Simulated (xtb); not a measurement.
# C2H5ClO2S (ethanesulfonyl chloride) at GFN2-xTB

Aim: the energy change on altering one bond length of C2H5ClO2S (ethanesulfonyl chloride) at GFN2-xTB, from 2 runs. 

The calculation is run with xtb 6.7.1.

19 further runs of the same task are left out: 19 set aside as unsound or not needed.

## (1) The structure to begin with

C2H5ClO2S has 11 atoms, charge 0, and is taken as a singlet. As SMILES, `CCS(=O)(=O)Cl`. The shape is that of a GFN2-xTB optimisation. This is one conformer, not always the lowest.

Bond lengths: C1–C2 1.504 Å, C2–S3 1.804 Å, S3–O4 1.426 Å, S3–O5 1.427 Å, S3–Cl6 2.039 Å, C1–H7 1.087 Å, C1–H8 1.087 Å, C1–H9 1.087 Å, C2–H10 1.085 Å, C2–H11 1.086 Å. Some angles: C1–C2–S3 107.1°, C2–S3–O4 110.6°, C2–S3–O5 110.9°, C2–S3–Cl6 101.5°, O4–S3–O5 118.9°, O4–S3–Cl6 106.9°, O5–S3–Cl6 106.4°, C1–C2–H10 114.3°, C1–C2–H11 113.2°, S3–C2–H10 106.1°.

## (2) Energy and forces at GFN2-xTB

Input file xcontrol:

```
$chrg 0
$spin 0
$end
```

Input file struc.tmol:

```
$coord
     -0.161552686394     -1.764664049698      1.762963296186  c
      1.290437278723     -0.607924894292     -0.389207992628  c
     -0.685271384573      1.818048812719     -1.745199870614  s
     -3.175722546956      0.883050120776     -2.176510961299  o
      0.594810194987      3.091100611095     -3.747081240737  o
     -0.922469807736      4.328663352852      1.166924779218  cl
      0.838811632199     -3.379057077966      2.547483096824  h
     -1.999160164503     -2.387253218717      1.086195679174  h
     -0.447109201086     -0.382140416922      3.255393400370  h
      3.030459299756      0.319968427422      0.169054899109  h
      1.636748488322     -1.919772770007     -1.930033982864  h
$end
```

Launch:

```bash
$ xtb struc.tmol --grad --gfn2 -I xcontrol -P 1 > xtb.out 2> xtb.err
```

The log of the run:

```text
* xtb version 6.7.1
[...]
          :  # basis functions                  41          :
[...]
          :  # electrons                        38          :
[...]
          :  Hamiltonian                  GFN2-xTB          :
[...]
          :  net charge                          0          :
          :  unpaired electrons                  0          :
[...]
   *** convergence criteria satisfied after 15 iterations ***
[...]
         ::                     SUMMARY                     ::
         :::::::::::::::::::::::::::::::::::::::::::::::::::::
         :: total energy             -22.765066636562 Eh    ::
         :: gradient norm              0.000986735218 Eh/a0 ::
         :: HOMO-LUMO gap              5.768757042805 eV    ::
         ::.................................................::
         :: SCC energy               -22.926753230104 Eh    ::
         :: -> isotropic ES            0.055746336425 Eh    ::
         :: -> anisotropic ES         -0.005763243913 Eh    ::
         :: -> anisotropic XC         -0.001457994138 Eh    ::
         :: -> dispersion             -0.008741658696 Eh    ::
         :: repulsion energy           0.161686593542 Eh    ::
         :: add. restraining           0.000000000000 Eh    ::
         :: total charge              -0.000000000000 e     ::
         :::::::::::::::::::::::::::::::::::::::::::::::::::::
[...]
        19        2.0000           -0.4555277             -12.3955 (HOMO)
        20                         -0.2435298              -6.6268 (LUMO)
[...]
     #   Z          covCN         q      C6AA      α(0)
     1   6 c        3.832    -0.133    23.017     6.826
     2   6 c        3.798    -0.139    23.184     6.856
     3  16 s        3.665     1.181   101.623    16.967
     4   8 o        0.860    -0.538    24.631     6.654
     5   8 o        0.860    -0.538    24.650     6.657
     6  17 cl       0.896    -0.250   107.059    15.829
     7   1 h        0.925     0.079     1.986     2.204
     8   1 h        0.925     0.078     2.000     2.212
     9   1 h        0.925     0.074     2.040     2.233
    10   1 h        0.926     0.091     1.867     2.137
    11   1 h        0.926     0.094     1.838     2.120
[...]
     #   Z sym  total        # sym  WBO       # sym  WBO       # sym  WBO
 ---------------------------------------------------------------------------
     1   6 c    3.980 --     2 c    1.031     9 h    0.979     8 h    0.979
                             7 h    0.973
     2   6 c    3.970 --     1 c    1.031    10 h    0.968    11 h    0.959
                             3 s    0.725
     3  16 s    4.869 --     5 o    1.658     4 o    1.655     6 cl   0.794
                             2 c    0.725
     4   8 o    1.976 --     3 s    1.655     5 o    0.117
     5   8 o    1.976 --     3 s    1.658     4 o    0.117
     6  17 cl   1.084 --     3 s    0.794
     7   1 h    0.994 --     1 c    0.973
     8   1 h    0.994 --     1 c    0.979
     9   1 h    0.994 --     1 c    0.979
    10   1 h    0.992 --     2 c    0.968
[...]
molecular dipole:
                 x           y           z       tot (Debye)
 q only:        0.958      -1.390       1.018
   full:        0.948      -1.387       0.733       4.660
molecular quadrupole (traceless):
[...]
          | TOTAL ENERGY              -22.765066636562 Eh   |
          | GRADIENT NORM               0.000986735218 Eh/α |
          | HOMO-LUMO GAP               5.768757042805 eV   |
           -------------------------------------------------
[...]
```

Standard error:

```text
normal termination of xtb
```

It took 0.046 s on 1 thread of Intel Xeon Platinum 8259CL at 2.50GHz (Skylake/Cascade Lake), shared host.

## (3) The distorted shape, same level

Input file coord:

```
$coord
      0.066896304812     -2.870699963454      0.569000315577  c
      1.518886269929     -1.713960808048     -1.583170973237  c
     -0.456822393367      0.712012898963     -2.939162851223  s
     -2.947273555750     -0.222985792980     -3.370473941908  o
      0.823259186193      1.985064697339     -4.941044221346  o
     -0.694020816530      3.222627439095     -0.027038201391  cl
      1.067260623405     -4.485092991722      1.353520116215  h
     -1.770711173297     -3.493289132473     -0.107767301435  h
     -0.447109201086     -0.382140416922      3.255393400370  h
      3.258908290962     -0.786067486334     -1.024908081500  h
      1.865197479528     -3.025808683763     -3.123996963473  h
$end
```

Launch:

```bash
$ xtb coord --grad --parallel 1 > coord.out 2> xtb.err
```

The log of the run, cut to the lines that bear on the results:

```text
* xtb version 6.7.1
[...]
          :  # basis functions                  41          :
[...]
          :  # electrons                        38          :
[...]
          :  Hamiltonian                  GFN2-xTB          :
[...]
          :  net charge                          0          :
          :  unpaired electrons                  0          :
[...]
   *** convergence criteria satisfied after 16 iterations ***
[...]
         ::                     SUMMARY                     ::
         :::::::::::::::::::::::::::::::::::::::::::::::::::::
         :: total energy             -22.645681483465 Eh    ::
         :: gradient norm              0.082442877189 Eh/a0 ::
         :: HOMO-LUMO gap              3.164891517570 eV    ::
         ::.................................................::
         :: SCC energy               -22.789863009680 Eh    ::
         :: -> isotropic ES            0.054559184344 Eh    ::
         :: -> anisotropic ES         -0.003567379263 Eh    ::
         :: -> anisotropic XC          0.000526846600 Eh    ::
         :: -> dispersion             -0.009493423208 Eh    ::
         :: repulsion energy           0.144181526215 Eh    ::
         :: add. restraining           0.000000000000 Eh    ::
         :: total charge              -0.000000000000 e     ::
         :::::::::::::::::::::::::::::::::::::::::::::::::::::
[...]
        19        2.0000           -0.4268180             -11.6143 (HOMO)
        20                         -0.3105104              -8.4494 (LUMO)
[...]
molecular dipole:
                 x           y           z       tot (Debye)
 q only:        0.991      -1.344       0.834
   full:        0.999      -1.468       0.559       4.730
molecular quadrupole (traceless):
[...]
          | TOTAL ENERGY              -22.645681483465 Eh   |
          | GRADIENT NORM               0.082442877189 Eh/α |
          | HOMO-LUMO GAP               3.164891517570 eV   |
           -------------------------------------------------
[...]
```

Standard error:

```text
normal termination of xtb
```

Wall time 0.046 s (1 thread of Intel Xeon Platinum 8259CL at 2.50GHz (Skylake/Cascade Lake), shared host).

## (4) Summary of results

Level: GFN2-xTB.

| quantity | value |
| --- | --- |
| first shape: total energy | -22.76507 Eh |
| first shape: dipole moment | 4.66 D |
| first shape: HOMO energy | -12.40 eV |
| first shape: LUMO energy | -6.63 eV |
| first shape: HOMO–LUMO gap | 5.77 eV |
| first shape: dispersion energy | -22.95 kJ/mol |
| first shape: largest force on an atom | 0.026 eV/Å |
| first shape: mean polarisability (D4 model) | 70.7 bohr³ |
| distorted shape: total energy | -22.64568 Eh |
| distorted shape: dipole moment | 4.73 D |
| distorted shape: HOMO energy | -11.61 eV |
| distorted shape: LUMO energy | -8.45 eV |
| distorted shape: HOMO–LUMO gap | 3.16 eV |
| distorted shape: dispersion energy | -24.92 kJ/mol |
| distorted shape: largest force on an atom | 3.690 eV/Å |
| distorted shape: mean polarisability (D4 model) | 75.6 bohr³ |
| energy change with the C1–H9 bond stretched from 1.087 to 1.957 Å | 3.249 eV |

In words: With the C1–H9 bond stretched from 1.087 to 1.957 Å the energy rises by 3.25 eV (313 kJ/mol).
